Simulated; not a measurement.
Input file:

```yaml
crystal:
  periodic: [false, false, false]
  atoms:
    - {symbol: P, position_ang: [0.000000, 0.000000, -1.806767]}
    - {symbol: Be, position_ang: [0.000000, 0.000000, 0.234533]}
    - {symbol: H, position_ang: [0.000000, 0.000000, 1.572233]}
basis:
  gaussian: {orbitals: 6-31G}
correlation: {method: fic_mrcisd_q, electrons: outside_noble_gas, active_space: {window: {electrons: 2, orbitals: 2}, states: [{multiplicity: 1, weights: [1, 1, 1, 1, 1, 1, 1, 1, 1, 1, 1, 1, 1, 1, 1, 1, 1, 1, 1, 1, 1, 1, 1, 1, 1, 1, 1, 1, 1, 1]}]}}
accuracy: high
```

```sh
$ dft run in.yaml --threads 1 --pin off --events-out ev --progress --plain --max-ram 2393MiB
```

One thing in this input was set wrong on purpose, beside settings that are merely unusual. What is the gravest fault, and what does the program do?

Impossible set of states or weights. How the run ends: stopped by an error.
```
498 factors; integrals over basis functions are off by at most 3.5e-9 eV
mean field evaluation 1: about -9681.9999 eV, gradient 8.7e0 eV
mean field evaluation 2: about -9681.9978 eV, gradient 8.6e0 eV
mean field evaluation 4: about -9682.5072 eV, gradient 3.6e-1 eV
mean field evaluation 8: about -9682.5083 eV, gradient 5.1e-4 eV
mean field evaluation 16: about -9682.5083 eV, gradient 2.7e-2 eV
mean field -9682.50827119 eV, -355.8256159264 hartree, gradient 3.0e-8 eV, S^2 0.000000; 2 other end points of the search recorded, 0 dependent functions left out; unrestricted orbitals would lower it
reference -9682.50827119 eV, -355.8256159264 hartree; 10, 10 occupied and 14, 14 virtual orbitals, 498 factors
Error: 30 states are sought, and the space of determinants holds 3 states of this symmetry and spin
```

Run time: the run behind this (3 atoms in its input) lasted 0.27 s of wall time on one thread of Arm Neoverse V1. The host was shared, so the time is rough. The program was a development build.
